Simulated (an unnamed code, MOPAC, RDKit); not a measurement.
Species: C4H6 (charge 0, singlet). SMILES: C1(CC1)=C

Atoms: C1, C2, C3, C4, H5, H6, H7, H8, H9, H10. Bonds: C1-C2, C1-C3, C1-C4, C2-C3, C2-H5, C2-H6, C3-H7, C3-H8, C4-H9, C4-H10.

Bond lengths (Å) and angles (degrees) optimised at UFF with RDKit; MMFF94 with RDKit; AM1 with MOPAC; PM3 with MOPAC; MNDO with MOPAC; MP2/6-31G* with the unnamed code, each started from the B3LYP-D3(BJ)/def2-TZVP structure (unnamed code) of the last column. A row stands for all coordinates that are equal there; 9 of 12 kinds are shown. 6-31G* holds six Cartesian d functions. No wavenumbers were computed at UFF, MMFF94, MNDO, MP2/6-31G*, so these may be saddle points.

```json
[
 {"coordinate": "C1-C2", "UFF": "1.529", "MMFF94": "1.407", "AM1": "1.467", "PM3": "1.463", "MNDO": "1.492", "MP2/6-31G*": "1.466", "B3LYP-D3(BJ)/def2-TZVP": "1.462"},
 {"coordinate": "C1-C4", "UFF": "1.329", "MMFF94": "1.313", "AM1": "1.309", "PM3": "1.309", "MNDO": "1.319", "MP2/6-31G*": "1.327", "B3LYP-D3(BJ)/def2-TZVP": "1.315"},
 {"coordinate": "C2-C3", "UFF": "1.428", "MMFF94": "1.568", "AM1": "1.513", "PM3": "1.514", "MNDO": "1.537", "MP2/6-31G*": "1.538", "B3LYP-D3(BJ)/def2-TZVP": "1.537"},
 {"coordinate": "C2-H5", "UFF": "1.084 to 1.110", "MMFF94": "1.081 to 1.084", "AM1": "1.099 to 1.106", "PM3": "1.086 to 1.096", "MNDO": "1.090 to 1.097", "MP2/6-31G*": "1.087", "B3LYP-D3(BJ)/def2-TZVP": "1.084"},
 {"coordinate": "C2-C1-C3", "UFF": "55.7", "MMFF94": "67.7", "AM1": "62.1", "PM3": "62.3", "MNDO": "62.0", "MP2/6-31G*": "63.3", "B3LYP-D3(BJ)/def2-TZVP": "63.4"},
 {"coordinate": "C2-C1-C4", "UFF": "152.2", "MMFF94": "146.2", "AM1": "148.9", "PM3": "148.8", "MNDO": "149.0", "MP2/6-31G*": "148.4", "B3LYP-D3(BJ)/def2-TZVP": "148.3"},
 {"coordinate": "C1-C2-C3", "UFF": "62.2", "MMFF94": "56.2", "AM1": "58.9", "PM3": "58.8", "MNDO": "59.0", "MP2/6-31G*": "58.4", "B3LYP-D3(BJ)/def2-TZVP": "58.3"},
 {"coordinate": "C1-C2-H5", "UFF": "112.2", "MMFF94": "117.2", "AM1": "119.3", "PM3": "120.1", "MNDO": "119.5", "MP2/6-31G*": "118.9", "B3LYP-D3(BJ)/def2-TZVP": "118.8"},
 {"coordinate": "C3-C2-H5", "UFF": "116.3", "MMFF94": "118.1", "AM1": "119.1", "PM3": "120.0", "MNDO": "119.5", "MP2/6-31G*": "117.6", "B3LYP-D3(BJ)/def2-TZVP": "117.7"}
]
```

A range marks coordinates that this level makes unequal.

Mean signed difference of all 10 bond lengths from B3LYP-D3(BJ)/def2-TZVP: UFF 0.014 Å, MMFF94 -0.009 Å, AM1 0.010 Å, PM3 0.003 Å, MNDO 0.013 Å, MP2/6-31G* 0.004 Å.
